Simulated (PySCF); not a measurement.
Compound: C4H3Cl.
Geometry (PBE0-D3(BJ)/def2-SVP, Å), atoms numbered from 1 in this order:
```xyz
8
C4H3Cl angstrom
Cl     2.4543    1.2153    0.5773
C      1.4566   -0.0723   -0.0362
C      0.1358   -0.0528    0.0960
C     -1.0909    0.5512    0.5370
C     -1.1778   -0.6075   -0.0891
H      1.9989   -0.8796   -0.5269
H     -1.5853    1.3810    1.0359
H     -1.7991   -1.4138   -0.4721
```

Computed, not measured: EOM-IP-CCSD/aug-cc-pVDZ in PySCF, restricted Hartree–Fock reference, frozen core, non-relativistic, gas phase, PBE0-D3(BJ)/def2-SVP geometry.

The vertical ionisation energies are 8.05, 10.87, 11.62, 11.83, 13.62, 13.80, 14.73, 16.71 eV.

Which Hartree–Fock orbital leads each hole, and what is its Koopmans value −ε?

| leading hole (HF orbital) | Koopmans (eV) | EOM-IP-CCSD (eV) | change (eV) | one-hole share |
| --- | --- | --- | --- | --- |
| HOMO | 8.19 | 8.05 | -0.14 | 0.96 |
| HOMO-1 | 11.77 | 10.87 | -0.90 | 0.95 |
| HOMO-2 | 12.64 | 11.62 | -1.02 | 0.95 |
| HOMO-3 | 12.66 | 11.83 | -0.83 | 0.95 |
| HOMO-5 | 14.97 | 13.62 | -1.35 | 0.95 |
| HOMO-4 | 14.70 | 13.80 | -0.90 | 0.93 |
| HOMO-6 | 15.97 | 14.73 | -1.24 | 0.94 |
| HOMO-7 | 18.60 | 16.71 | -1.89 | 0.93 |

Does the order of the lines follow the orbital energies?

No: the HOMO-5 hole (13.62 eV) falls below the HOMO-4 hole (13.80 eV). The corrections run from -1.89 to -0.14 eV, with a mean of -1.03 eV over the 8 lines; no line lies above its Koopmans value. Koopmans values leave out both the relaxation of the orbitals and the change in correlation energy.

At what kinetic energies would He I light (21.22 eV) eject these electrons?

13.17 eV (HOMO), 10.35 eV (HOMO-1), 9.60 eV (HOMO-2), 9.39 eV (HOMO-3), 7.60 eV (HOMO-5), 7.42 eV (HOMO-4), 6.49 eV (HOMO-6), 4.51 eV (HOMO-7).

One root was sought for each valence orbital with −ε under 21 eV, eight at most, so deeper holes and satellites are missing; no vibrational structure.

On an x86-64 server with one thread (shared host), this took 84 s of wall time.
